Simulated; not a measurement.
Input (B3LYP-D3(BJ)/def2-TZVP):

Input:
```yaml
crystal:
  periodic: [false, false, false]
  atoms:
    - {symbol: C, position_ang: [0.74752382, -0.30879967, 0.11402463]}
    - {symbol: C, position_ang: [-0.29714730, 0.82534766, 0.02221853]}
    - {symbol: O, position_ang: [-1.63813253, 0.13415528, -0.27344545]}
    - {symbol: H, position_ang: [-1.91383320, -0.17703983, 0.59414401]}
    - {symbol: H, position_ang: [-0.10269395, 1.31937849, -0.97842890]}
    - {symbol: H, position_ang: [1.74932105, 0.13439036, 0.19409703]}
    - {symbol: H, position_ang: [0.58451005, -0.90608768, 1.02517855]}
    - {symbol: H, position_ang: [0.77899699, -1.03490596, -0.73020359]}
basis:
  gaussian:
    orbitals: def2-TZVP
hamiltonian:
  xc: b3lyp
  dispersion: d3bj
total_charge: -1
relax: {f_tol: 0.002, max_steps: 150}
```

End of the output:

```
mean field: 0.37 GiB planned
mean field -4202.21588670 eV, -154.4285854720 hartree, gradient 1.7e-5 eV, S^2 0.000000; 0 other end points of the search recorded, 0 dependent functions left out
the calculation of the forces begins
reference -4202.21609860 eV, -154.4285932591 hartree; 13, 13 occupied and 110, 110 virtual orbitals, 731 factors
relax step  11: F+E_penalty+E_count = -4202.38302260 eV  Δ(F+E_penalty+E_count) = -5.956e-6 eV  max|allowed force component| = 5.792e-3 eV/Å  Δτ_max = 0.0007 Å  (33 SCF iters, accepted)
these checks for a lower state are left out or cut short: starts, cluster_reference, orbital_swaps, neighbouring_geometries, increment
integrals: 0.03 GiB planned
731 factors; their error is unknown
mean field: 0.37 GiB planned
mean field -4202.21589121 eV, -154.4285856377 hartree, gradient 1.7e-5 eV, S^2 0.000000; 0 other end points of the search recorded, 0 dependent functions left out
the calculation of the forces begins
reference -4202.21610309 eV, -154.4285934243 hartree; 13, 13 occupied and 110, 110 virtual orbitals, 731 factors
relax step  12: F+E_penalty+E_count = -4202.38302379 eV  Δ(F+E_penalty+E_count) = -1.189e-6 eV  max|allowed force component| = 7.034e-4 eV/Å  Δτ_max = 0.0003 Å  (34 SCF iters, accepted)
integrals: 0.03 GiB planned
731 factors; their error is unknown
mean field: 0.37 GiB planned
mean field evaluation 96: about -4202.2278 eV, gradient 2.0e-4 eV
mean field -4202.21589121 eV, -154.4285856377 hartree, gradient 1.7e-5 eV, S^2 0.000000; 1 other end points of the search recorded, 0 dependent functions left out
the calculation of the forces begins
reference -4202.21610309 eV, -154.4285934243 hartree; 13, 13 occupied and 110, 110 virtual orbitals, 731 factors
Total energy: -4202.38323567 eV, -154.4347354332 hartree
Atom 0 at     0.790313    -0.321217     0.112742 Å, force    -0.000703     0.000211     0.000048 eV/Å
Atom 1 at    -0.322664     0.717319     0.075973 Å, force     0.000191     0.000261    -0.000162 eV/Å
Atom 2 at    -1.587799    -0.065962    -0.253989 Å, force     0.000203     0.000021    -0.000173 eV/Å
Atom 3 at    -2.150123     0.154686     0.487104 Å, force    -0.000354    -0.000074     0.000175 eV/Å
Atom 4 at    -0.147188     1.299396    -0.853963 Å, force    -0.000204     0.000131    -0.000004 eV/Å
Atom 5 at     1.764720     0.190349     0.132263 Å, force     0.000513     0.000028     0.000060 eV/Å
Atom 6 at     0.744747    -0.949603     1.015775 Å, force     0.000250    -0.000258     0.000163 eV/Å
Atom 7 at     0.816538    -1.038528    -0.748319 Å, force     0.000104    -0.000320    -0.000107 eV/Å
Dipole moment:    -0.015323    -0.348097    -0.019987 e Å
```
